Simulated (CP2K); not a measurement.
**C2HClF2 (SMILES FC(F)=CCl): r2SCAN/TZV2P-MOLOPT-SCAN-GTH (core potential)**

Aim: the energy change on altering one bond length of C2HClF2 at r2SCAN/TZV2P-MOLOPT-SCAN-GTH (core potential), from 2 runs. 

The calculation is run with CP2K 2026.2.

## Step 1: The system as given

The species is C2HClF2 (6 atoms), meant as a singlet with charge 0. SMILES: `FC(F)=CCl`. The shape is that of a PBE0-D4/def2-TZVP optimisation.

Bond lengths: F1–C2 1.312 Å, C2–F3 1.305 Å, C2–C4 1.321 Å, C4–Cl5 1.706 Å, C4–H6 1.079 Å. Angles: F1–C2–F3 111.1°, F1–C2–C4 123.1°, F3–C2–C4 125.8°, C2–C4–Cl5 122.3°, C2–C4–H6 120.1°, Cl5–C4–H6 117.5°.

## Step 2: The energy at r2SCAN/TZV2P-MOLOPT-SCAN-GTH (core potential)

The input, job.inp:

```
&GLOBAL
 PROJECT_NAME job
 RUN_TYPE ENERGY
 PRINT_LEVEL MEDIUM
&END GLOBAL
&FORCE_EVAL
 METHOD QUICKSTEP
 &DFT
  BASIS_SET_FILE_NAME BASIS_MOLOPT_UZH
  POTENTIAL_FILE_NAME POTENTIAL_UZH
  &QS
   METHOD GPW
   EPS_DEFAULT 1.0E-10
  &END QS
  &MGRID
   CUTOFF 550
   REL_CUTOFF 50
   NGRIDS 4
  &END MGRID
  &POISSON
   PERIODIC NONE
   POISSON_SOLVER MULTIPOLE
  &END POISSON
  &SCF
   SCF_GUESS ATOMIC
   EPS_SCF 1.0E-06
   MAX_SCF 150
   ADDED_MOS 3
   &DIAGONALIZATION
    ALGORITHM STANDARD
   &END DIAGONALIZATION
   &MIXING
    METHOD PULAY_MIXING
    ALPHA 0.3
    NBUFFER 4
   &END MIXING
  &END SCF
  &XC
   &XC_FUNCTIONAL
    &MGGA_X_R2SCAN
    &END MGGA_X_R2SCAN
    &MGGA_C_R2SCAN
    &END MGGA_C_R2SCAN
   &END XC_FUNCTIONAL
  &END XC
  &PRINT
   &MOMENTS
    PERIODIC F
    REFERENCE COM
    MAX_MOMENT 1
   &END MOMENTS
   &MO ON
    ENERGIES T
    OCCUPATION_NUMBERS T
    NDIGITS 6
    &EACH
     QS_SCF 0
    &END EACH
    ADD_LAST NUMERIC
   &END MO
   &HIRSHFELD OFF
   &END HIRSHFELD
  &END PRINT
 &END DFT
 &SUBSYS
  &CELL
   ABC 8.9 10.1 9.9
   PERIODIC NONE
  &END CELL
  &COORD
   F      0.901010    -0.810380     1.342040
   C      0.267650    -0.562200     0.220370
   F      0.192510    -1.632620    -0.522730
   C     -0.218360     0.626770    -0.086550
   Cl    -1.039010     0.926430    -1.552100
   H     -0.103800     1.452000     0.598970
  &END COORD
  &TOPOLOGY
   &CENTER_COORDINATES
   &END CENTER_COORDINATES
  &END TOPOLOGY
  &KIND F
   BASIS_SET TZV2P-MOLOPT-SCAN-GTH-q7
   POTENTIAL GTH-SCAN-q7
  &END KIND
  &KIND C
   BASIS_SET TZV2P-MOLOPT-SCAN-GTH-q4
   POTENTIAL GTH-SCAN-q4
  &END KIND
  &KIND Cl
   BASIS_SET TZV2P-MOLOPT-SCAN-GTH-q7
   POTENTIAL GTH-SCAN-q7
  &END KIND
  &KIND H
   BASIS_SET TZV2P-MOLOPT-SCAN-GTH-q1
   POTENTIAL GTH-SCAN-q1
  &END KIND
 &END SUBSYS
&END FORCE_EVAL
```

On the command line:

```console
$ OMP_NUM_THREADS=1 cp2k.psmp -i job.inp > job.out 2>&1
```

Standard output:

```text
CP2K| version string:                                       CP2K version 2026.2
[...]
 GLOBAL| Method name                                                        CP2K
[...]
 GLOBAL| Run type                                                         ENERGY
[...]
 DFT| Spin restricted Kohn-Sham (RKS) calculation                            RKS
 DFT| Multiplicity                                                             1
[...]
 DFT| Charge                                                                   0
[...]
 FUNCTIONAL| MGGA_X_R2SCAN:
[...]
 FUNCTIONAL| MGGA_C_R2SCAN:
[...]
 QS| Method:                                                                 GPW
[...]
 QS| Density cutoff [a.u.]:                                                275.0
[...]
 QS| Relative density cutoff [a.u.]:                                        25.0
[...]
                             - Atoms:                                          6
[...]
                             - Spherical basis functions:                    159
[...]
 Number of electrons:                                                         30
[...]
     1 NoMix/Diag. 0.30E+00    2.4     0.94301564       -75.4139419165 -7.54E+01
[...]
    27 Pulay/Diag. 0.30E+00    3.0     0.00000026       -75.3317181630 -1.99E-06
  *** SCF run converged in    27 steps ***
[...]
  Overlap energy of the core charge distribution:               0.00000125420129
  Self energy of the core charge distribution:               -192.03419085957637
  Core Hamiltonian energy:                                     52.83287703001729
  Hartree energy:                                              79.91105767419148
  Exchange-correlation energy:                                -16.04146326180730
  Total energy:                                               -75.33171816297360
[...]
                     Mulliken Population Analysis
 #  Atom  Element  Kind  Atomic population                           Net charge
       1     F        1          7.185713                             -0.185713
       2     C        2          3.516910                              0.483090
       3     F        1          7.180895                             -0.180895
       4     C        2          3.898147                              0.101853
       5     Cl       3          7.271129                             -0.271129
       6     H        4          0.947206                              0.052794
 # Total charge                             30.000000                  0.000000
[...]
  Dipole moment [Debye]
    X=  0.1897837E+00 Y=  0.6142989E+00 Z=  0.7225852E+00  Total=      0.9672178
 ENERGY| Total FORCE_EVAL ( QS ) energy [hartree]            -75.331718162973601
[...]
```

Wall time 81 s (1 thread of Arm Neoverse V1, shared host); peak memory 1.5 GiB.

## Step 3: The distorted shape, same level

The input, molecule.inp:

```
&GLOBAL
   PROJECT molecule
   RUN_TYPE ENERGY
   PRINT_LEVEL MEDIUM
&END

&FORCE_EVAL
   METHOD Quickstep
   &DFT
      BASIS_SET_FILE_NAME BASIS_MOLOPT_UZH
      POTENTIAL_FILE_NAME POTENTIAL_UZH
      &QS
         METHOD GPW
         EPS_DEFAULT 1.0E-10
      &END
      &MGRID
         CUTOFF 550
         REL_CUTOFF 50
         NGRIDS 4
      &END
      # no periodic images
      &POISSON
         PERIODIC NONE
         POISSON_SOLVER MULTIPOLE
      &END
      &SCF
         SCF_GUESS ATOMIC
         EPS_SCF 1.0E-06
         MAX_SCF 80
         ADDED_MOS 5
         &DIAGONALIZATION
            ALGORITHM STANDARD
         &END
         &MIXING
            METHOD DIRECT_P_MIXING
            ALPHA 0.4
         &END
      &END
      # functional
      &XC
         &XC_FUNCTIONAL
            &MGGA_X_R2SCAN
            &END
            &MGGA_C_R2SCAN
            &END
         &END
      &END
      # extra output
      &PRINT
         &MOMENTS
            PERIODIC F
            REFERENCE COM
            MAX_MOMENT 1
         &END
         &MO ON
            ENERGIES T
            OCCUPATION_NUMBERS T
            NDIGITS 6
            &EACH
               QS_SCF 0
            &END
            ADD_LAST NUMERIC
         &END
         &HIRSHFELD OFF
         &END
      &END
   &END
   # structure
   &SUBSYS
      &CELL
         ABC 9 10.3 9.9
         PERIODIC NONE
      &END
      &COORD
         F      0.973904    -0.988707     1.388073
         C      0.340544    -0.740527     0.266403
         F      0.265404    -1.810947    -0.476697
         C     -0.218360     0.626770    -0.086550
         Cl    -1.039010     0.926430    -1.552100
         H     -0.103800     1.452000     0.598970
      &END
      &TOPOLOGY
         &CENTER_COORDINATES
         &END
      &END
      &KIND F
         BASIS_SET TZV2P-MOLOPT-SCAN-GTH-q7
         POTENTIAL GTH-SCAN-q7
      &END
      &KIND C
         BASIS_SET TZV2P-MOLOPT-SCAN-GTH-q4
         POTENTIAL GTH-SCAN-q4
      &END
      &KIND Cl
         BASIS_SET TZV2P-MOLOPT-SCAN-GTH-q7
         POTENTIAL GTH-SCAN-q7
      &END
      &KIND H
         BASIS_SET TZV2P-MOLOPT-SCAN-GTH-q1
         POTENTIAL GTH-SCAN-q1
      &END
   &END
&END
```

On the command line:

```console
$ OMP_NUM_THREADS=1 cp2k.psmp molecule.inp > molecule.out
```

Standard output:

```text
CP2K| version string:                                       CP2K version 2026.2
[...]
 GLOBAL| Method name                                                        CP2K
[...]
 GLOBAL| Run type                                                         ENERGY
[...]
 DFT| Spin restricted Kohn-Sham (RKS) calculation                            RKS
 DFT| Multiplicity                                                             1
[...]
 DFT| Charge                                                                   0
[...]
 FUNCTIONAL| MGGA_X_R2SCAN:
[...]
 FUNCTIONAL| MGGA_C_R2SCAN:
[...]
 QS| Method:                                                                 GPW
[...]
 QS| Density cutoff [a.u.]:                                                275.0
[...]
 QS| Relative density cutoff [a.u.]:                                        25.0
[...]
                             - Atoms:                                          6
[...]
                             - Spherical basis functions:                    159
[...]
 Number of electrons:                                                         30
[...]
     1 P_Mix/Diag. 0.40E+00    2.6     0.93717258       -75.3548453164 -7.54E+01
[...]
    15 DIIS/Diag.  0.76E-06    3.1     0.00000080       -75.3028004585 -2.73E-10
  *** SCF run converged in    15 steps ***
[...]
  Overlap energy of the core charge distribution:               0.00000037411213
  Self energy of the core charge distribution:               -192.03419085957637
  Core Hamiltonian energy:                                     52.43340387351554
  Hartree energy:                                              80.22210926133239
  Exchange-correlation energy:                                -15.92412310787864
  Total energy:                                               -75.30280045849493
[...]
                     Mulliken Population Analysis
 #  Atom  Element  Kind  Atomic population                           Net charge
       1     F        1          7.167016                             -0.167016
       2     C        2          3.556203                              0.443797
       3     F        1          7.163441                             -0.163441
       4     C        2          3.906268                              0.093732
       5     Cl       3          7.252624                             -0.252624
       6     H        4          0.954449                              0.045551
 # Total charge                             30.000000                 -0.000000
[...]
  Dipole moment [Debye]
    X=  0.2398618E+00 Y=  0.3986664E+00 Z=  0.6960670E+00  Total=      0.8372442
 ENERGY| Total FORCE_EVAL ( QS ) energy [hartree]            -75.302800458494929
[...]
```

Wall time 48 s (1 thread of Arm Neoverse V1, shared host); peak memory 1.2 GiB.

## Step 4: Outcome

Level: r2SCAN/TZV2P-MOLOPT-SCAN-GTH (core potential).

```
                                                         quantity         value
                                        first shape: total energy  -75.33172 Eh
                                       first shape: dipole moment        0.97 D
                                         first shape: HOMO energy      -6.37 eV
                                         first shape: LUMO energy      -0.63 eV
                                       first shape: HOMO–LUMO gap       5.74 eV
                                    distorted shape: total energy  -75.30280 Eh
                                   distorted shape: dipole moment        0.84 D
                                     distorted shape: HOMO energy      -5.84 eV
                                     distorted shape: LUMO energy      -1.63 eV
                                   distorted shape: HOMO–LUMO gap       4.21 eV
energy change with the C2–C4 bond stretched from 1.321 to 1.519 Å      0.787 eV
```

What this shows: With the C2–C4 bond stretched from 1.321 to 1.519 Å the energy rises by 0.79 eV (18.1 kcal/mol). The first shape isn't relaxed at this level, so the change isn't measured from a minimum.
